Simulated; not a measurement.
Cuprite Ag₂O was calculated with PBE-D3(BJ) (PAW).

Numerical settings: plane-wave cutoff 520 eV, 8×8×8 k mesh, Fermi–Dirac smearing 0.01 eV, no spin polarisation, scalar-relativistic PAW data made under PBE.

Pressure at four volumes; x = ln(V/17.909 Å³). One pressure is withheld.

| V (Å³/atom) | x | P (GPa) |
|---|---|---|
| 16.834 | -0.0619 | ? |
| 17.192 | -0.0409 | 3.56 |
| 17.909 | 0.0000 | -0.01 |
| 18.983 | 0.0582 | -3.95 |

Q: Pass a parabola P(x) through the three rows shown, estimate the bulk modulus and its pressure derivative near zero pressure, and predict the withheld pressure.

A: Slopes between the rows: (-0.01 − (3.56))/(0.0000 − (-0.0409)) = -87.29 and (-3.95 − (-0.01))/(0.0582 − (0.0000)) = -67.70 GPa. Their difference over the span 0.0991 is c = 19.59/0.0991 = 197.7 GPa, so P(x) = 3.56 + (-87.29)(x − (-0.0409)) + 197.7 (x − (-0.0409))(x − (0.0000)). At the middle row B = −dP/dx = −[-87.29 + 197.7 × 0.0409] = 79.2 GPa, and B′ = dB/dP = 2c/B = 5.0. At x = -0.0619 the parabola gives 5.65 GPa; the run gives 5.70 GPa. The Birch–Murnaghan fit to the energies at all volumes has B0 = 78.7 GPa and B′ = 5.2.

Note: at its equilibrium volume this level leaves the solid without a gap, although one is measured. In the two compressed cells a small gap is open on the k mesh (0.06 eV at 17.192 and 0.10 eV at 16.834 Å³/atom).
